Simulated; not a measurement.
Program: an electronic-structure code.

The input (input.yaml):

```yaml
crystal:
  periodic: [false, false, false]
  atoms:
    - { symbol: B, position_ang: [0.288862, 0.0, 0.166802] }
    - { symbol: H, position_ang: [0.248859, 0.0, 1.377921] }
    - { symbol: H, position_ang: [1.317738, 0.0, -0.473374] }
    - { symbol: Cl, position_ang: [-1.223258, 0.0, -0.706249] }
basis:
  gaussian: { orbitals: def2-SVP }
hamiltonian:
  xc: pbe
  dispersion: d4
neb:
  order_check: false
  images: 4
  f_tol: 0.03
  max_iterations: 8
  climbing: false
  final_atoms:
    - { symbol: B, position_ang: [-0.36537783, -1.406e-05, -1.20938188] }
    - { symbol: H, position_ang: [1.67655774, 5.3e-06, 1.7889034] }
    - { symbol: H, position_ang: [1.41800637, 5.3e-06, 1.06290278] }
    - { symbol: Cl, position_ang: [-2.09698529, 3.46e-06, -1.27732429] }
  initial_path:
    images:
      - { positions_ang: [[0.288862, 0.0, 0.166802], [0.248859, 0.0, 1.377921], [1.317738, 0.0, -0.473374], [-1.223258, 0.0, -0.706249]] }
      - { positions_ang: [[0.17331741, 0.0, 0.10008101], [0.4969143, 0.0, 1.26071346], [1.34024276, 0.0, -0.19994293], [-1.37827347, 0.0, -0.79575154]] }
      - { positions_ang: [[0.05777282, 0.0, 0.03336002], [0.7449696, 0.0, 1.14350592], [1.36274751, 0.0, 0.07348814], [-1.53328893, 0.0, -0.88525407]] }
      - { positions_ang: [[-0.07307515, -2.81e-06, -0.24187676], [1.03050935, 1.06e-06, 1.2257024], [1.38280119, 1.06e-06, 0.38074349], [-1.70803439, 6.9e-07, -0.99946913]] }
      - { positions_ang: [[-0.21922649, -8.44e-06, -0.72562932], [1.35353355, 3.18e-06, 1.5073029], [1.40040378, 3.18e-06, 0.72182314], [-1.90250984, 2.08e-06, -1.13839671]] }
      - { positions_ang: [[-0.36537783, -1.406e-05, -1.20938188], [1.67655774, 5.3e-06, 1.7889034], [1.41800637, 5.3e-06, 1.06290278], [-2.09698529, 3.46e-06, -1.27732429]] }
  n_images: 5
```

Command:

```bash
$ dft run input.yaml --threads 1 --pin off --max-ram 2048MiB --backend cpu --events-out ev --progress --plain --runs-dir out
```

Task: Does this input run?

Result: The program refused the input.

```
Error: YAML parse error: error: line 32 column 3: unknown field `n_images`, expected one of images, spring, climbing, order_check, relax_end_points, f_tol, exx_force_gate, max_iterations, max_displacement, density_extrapolation, optimiser, initial_path, freeze_fraction, magnetization_jump, magnetization_bend, levels_near_fermi, parallel_images, constraints, final_atoms
  --> <input>:32:3
   |
30 |       - { positions_ang: [[-0.21922649, -8.44e-06, -0.72562932], [1…
31 |       - { positions_ang: [[-0.36537783, -1.406e-05, -1.20938188], […
32 |   n_images: 5
   |   ^ unknown field `n_images`, expected one of images, spring, climbing, order_check, relax_end_points, f_tol, exx_force_gate, max_iterations, max_displacement, density_extrapolation, optimiser, initial_path, freeze_fraction, magnetization_jump, magnetization_bend, levels_near_fermi, parallel_images, constraints, final_atoms
```

Timing: the PBE-D4/def2-SVP path search behind this (4 atoms in its input) lasted 0.02 s of wall time on one thread of Arm Neoverse V1. The host was shared with other jobs. The program was a development build.
